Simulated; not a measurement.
Spin states of [formaldehyde]+, started from a rough parent molecule geometry. Each multiplicity (2, 4) was relaxed separately, from its own PBE0/def2-TZVP geometry; that of the doublet:

```xyz
4

C     -0.0164     0.0029     0.0001
O      1.1507    -0.2020    -0.0074
H     -0.7350    -0.8557    -0.0118
H     -0.3995     1.0548     0.0191
```

Charge 1. Energies are electronic, without zero-point terms. Only these multiplicities were tried. The multiplicity alone is fixed; the spatial state is the one that the search reached.

What spin state does frozen-core CCSD(T)/def2-TZVP (unrestricted) prefer here?

Doublet < quartet. The doublet lies lowest; the quartet follows 119.1 kcal/mol above it.

```
state    ΔE (kcal/mol)  <S²> of the reference  point group     bonding  Hessian
-------  -------------  ---------------------  -----------  ----------  -------
doublet            0.0                   0.79          C2v  same bonds  minimum
quartet          119.1                   3.77           Cs  same bonds  minimum
```

- doublet: Distances (Å): C1–O2 1.198, C1–H3 1.117, C1–H4 1.117; angles (°): O2–C1–H3 119.5, O2–C1–H4 119.5, H3–C1–H4 121.0.
- quartet: Bonds (Å): C1–O2 1.500, C1–H3 1.100, C1–H4 1.100; angles (°): O2–C1–H3 107.3, O2–C1–H4 107.3, H3–C1–H4 122.7.
